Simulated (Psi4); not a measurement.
**C2H3B (SMILES [H]B([H])C#C) at wB97X-D/cc-pVTZ (sweep point 5)**

What is the vertical ionisation energy of C2H3B at wB97X-D/cc-pVTZ (sweep point 5)? 

The results are computed with Psi4 1.11.

4 further runs of the same task are left out: 4 set aside as unsound or not needed.

## (1) The molecule

C2H3B has 6 atoms, charge 0, and is taken as a singlet. SMILES: `[H]B([H])C#C`. The coordinates come from a GFN2-xTB relaxation.

Bond lengths: B1–C4 1.497 Å, C4–C5 1.207 Å, B1–H2 1.170 Å, B1–H3 1.170 Å, C5–H6 1.052 Å. Angles: B1–C4–C5 179.9°, H2–B1–C4 119.5°, H3–B1–C4 119.5°, C4–C5–H6 179.8°, H2–B1–H3 121.0°.

## (2) A single-point energy at wB97X-D/cc-pVTZ (sweep point 5)

job.inp

```
memory 1600 mb

molecule {
  0 1
  B      0.568000     0.981560     0.005360
  H      1.733690     0.971960     0.100340
  H     -0.021130     1.988210    -0.085920
  C     -0.181700    -0.313780    -0.000530
  C     -0.784880    -1.359230    -0.006870
  H     -1.313990    -2.268710    -0.012390
  units angstrom
  symmetry c1
}

set {
  puream               true
  scf_type             pk
  dft_radial_points    75
  dft_spherical_points 302
}

E, wfn = energy('wb97x-d/cc-pVTZ', return_wfn=True)
print_variables()
```

The run is started by

```console
$ psi4 -n 1 job.inp job.out
```

job.out:

```text
[...]
  Running in c1 symmetry.
[...]
  Nuclear repulsion =   47.010411207859988
[...]
  Multiplicity = 1
[...]
  Nalpha       = 10
  Nbeta        = 10
[...]
    Number of basis functions: 132
[...]
   @RKS iter   1:  -102.66259091033281   -9.31451e-01   3.60398e-03 ADIIS/DIIS
[...]
   @RKS iter   7:  -102.77372333759554   -7.30277e-07   7.70325e-07 DIIS
[...]
    Orbital Energies [Eh]
    ---------------------
    Doubly Occupied:
       1A    -10.306705     2A    -10.284712     3A     -6.872662
       4A     -0.862388     5A     -0.680324     6A     -0.613984
       7A     -0.489433     8A     -0.467115     9A     -0.394877
      10A     -0.365276
[...]
  @RKS Final Energy:  -102.77372333759554
   => Energetics <=
    Nuclear Repulsion Energy =             47.0104112078599883
    One-Electron Energy =                -229.5297681378021082
    Two-Electron Energy =                  90.6031728255389339
    DFT Exchange-Correlation Energy =     -10.8566934395421946
    Empirical Dispersion Energy =          -0.0008457936501509
    VV10 Nonlocal Energy =                  0.0000000000000000
    Total Energy =                       -102.7737233375955412
[...]
 Multipole Moments:
 ------------------------------------------------------------------------------------
     Multipole            Electronic (a.u.)      Nuclear  (a.u.)        Total (a.u.)
 ------------------------------------------------------------------------------------
 L = 1.  Multiply by 2.5417464519 to convert [e a0] to [Debye]
 Dipole X            :         -0.2501103            0.0735954           -0.1765149
 Dipole Y            :         -0.4343174            0.1311336           -0.3031839
 Dipole Z            :         -0.0000172           -0.0018526           -0.0018698
 Magnitude           :                                                    0.3508297
[...]
```

Run time: 24 s. Hardware: 1 thread of Intel Xeon Platinum 8488C (Sapphire Rapids), shared host; peak memory 1.2 GiB.

## (3) The doublet cation at the same level

c2h3b.dat

```
memory 1.6 GB

molecule {
  1 2
  B      0.568000     0.981560     0.005360
  H      1.733690     0.971960     0.100340
  H     -0.021130     1.988210    -0.085920
  C     -0.181700    -0.313780    -0.000530
  C     -0.784880    -1.359230    -0.006870
  H     -1.313990    -2.268710    -0.012390
  symmetry c1
}

set reference uks
set puream true
set scf_type pk
set dft_radial_points 75
set dft_spherical_points 302
set maxiter 150

e_tot, wfn = energy("wb97x-d/cc-pVTZ", return_wfn=True)
print_variables()
```

The run is started by

```console
$ psi4 -i c2h3b.dat -o c2h3b.out -n 1
```

c2h3b.out:

```text
[...]
  Running in c1 symmetry.
[...]
  Nuclear repulsion =   47.010411207859988
[...]
  Multiplicity = 2
[...]
  Nalpha       = 10
  Nbeta        = 9
[...]
    Number of basis functions: 132
[...]
   @UKS iter   1:  -102.31683712997440   -5.85697e-01   2.64368e-03 DIIS/ADIIS
[...]
   @UKS iter  10:  -102.38629445030693   -2.57445e-08   2.62742e-07 DIIS
[...]
   @S^2 Observed:                7.559864034E-01
[...]
    Orbital Energies [Eh]
    ---------------------
    Alpha Occupied:
       1A    -10.643500     2A    -10.613771     3A     -7.130964
       4A     -1.198924     5A     -0.961031     6A     -0.898055
       7A     -0.749360     8A     -0.748317     9A     -0.698175
      10A     -0.670081
    Alpha Virtual:
      11A     -0.265624    12A     -0.192699    13A     -0.098108
      14A     -0.052329    15A     -0.032934    16A      0.017927
      17A      0.027949    18A      0.044254    19A      0.080525
      20A      0.088298    21A      0.093657    22A      0.118090
      23A      0.171836    24A      0.210677    25A      0.214529
[...]
  @UKS Final Energy:  -102.38629445030693
   => Energetics <=
    Nuclear Repulsion Energy =             47.0104112078599883
    One-Electron Energy =                -223.7159899492476143
    Two-Electron Energy =                  85.0130108815027086
    DFT Exchange-Correlation Energy =     -10.6928807967718651
    Empirical Dispersion Energy =          -0.0008457936501509
    VV10 Nonlocal Energy =                  0.0000000000000000
    Total Energy =                       -102.3862944503069343
[...]
 Multipole Moments:
 ------------------------------------------------------------------------------------
     Multipole            Electronic (a.u.)      Nuclear  (a.u.)        Total (a.u.)
 ------------------------------------------------------------------------------------
 L = 1.  Multiply by 2.5417464519 to convert [e a0] to [Debye]
 Dipole X            :         -0.3042771            0.0735954           -0.2306817
 Dipole Y            :         -0.5290620            0.1311336           -0.3979284
 Dipole Z            :         -0.0007180           -0.0018526           -0.0025706
 Magnitude           :                                                    0.4599648
[...]
```

Wall time 41 s (1 thread of Intel Xeon Platinum 8488C (Sapphire Rapids), shared host); peak memory 1.2 GiB.

## (4) Results

Level: wB97X-D/cc-pVTZ (sweep point 5).

```
                                          quantity          value
                       singlet C2H3B: total energy  -102.77372 Eh
                      singlet C2H3B: dipole moment         0.89 D
                        singlet C2H3B: HOMO energy       -9.94 eV
                        singlet C2H3B: LUMO energy       -0.47 eV
                      singlet C2H3B: HOMO–LUMO gap        9.47 eV
                  singlet C2H3B: dispersion energy   -2.22 kJ/mol
                      doublet cation: total energy  -102.38629 Eh
doublet cation: HOMO energy (highest over α and β)      -18.23 eV
 doublet cation: LUMO energy (lowest over α and β)      -11.13 eV
                 doublet cation: dispersion energy   -2.22 kJ/mol
                              doublet cation: ⟨S²⟩          0.756
vertical ionisation energy (to the doublet cation)      10.542 eV
```

In words: Removing an electron at fixed nuclei costs 10.54 eV (1017 kJ/mol). −ε(HOMO) before ionisation, 9.94 eV, is 0.60 eV below this ionisation energy.
